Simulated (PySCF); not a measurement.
Numbering as in the mapped SMILES `[OH:1][C:2]([F:3])([F:4])[F:5]`. Each H is labelled by its parent atom.

Calculated, not measured (PySCF): structure optimised with PBE0-D3(BJ)/def2-SVP, shieldings: GIAO PBE0/pcSseg-1. A single conformation, relativity neglected, rapidly exchanging positions averaged, no solvent model.

δ = σ(ref) − σ, references computed at the same level: 13C (σref 184.41), 1H (σref 31.27) against TMS; H2O for 17O (σref 334.56); CFCl3 for 19F (σref 177.25).

| atoms | nucleus | count | δ (ppm) |
| --- | --- | --- | --- |
| F3/F4/F5 | 19F | 3 | ? |
| C2 | 13C | 1 | ? |
| O1 | 17O | 1 | 117.6 |
| H(O1) | 1H | 1 | 3.00 |

Fill in the missing shifts.

Results:


- C2: 127.6 ppm, CF3 carbon; 4 electronegative neighbours deshield it
- F3/F4/F5: -70.8 ppm, fluorine of an OCF3 group

Exchangeable OH/NH protons stand at their gas-phase positions; hydrogen bonding in a real sample shifts them, mostly to higher δ. Shifts are as computed. Against solution values, carbons near 30 ppm lie about +2 ppm off and those near 130 ppm about +5 ppm. Of 1211 compounds with measured shifts, 218 miss one by over three times the rms of a fit or turn the order of signals round; such compounds aren't used in these exercises. Unscaled 19F shifts against computed CFCl3 carry errors that often reach 10 to 50 ppm. Experimental scales use liquid or dissolved standards, which lie at an offset from isolated H2O (liquid H2O: subtract about 36 ppm).

The PBE0/pcSseg-1 NMR shielding run behind this (6 atoms in its input) took 6.6 s of wall time on one thread of Arm Neoverse N1, with a peak memory of 0.41 GiB. The host was shared with other jobs, which can slow a run.
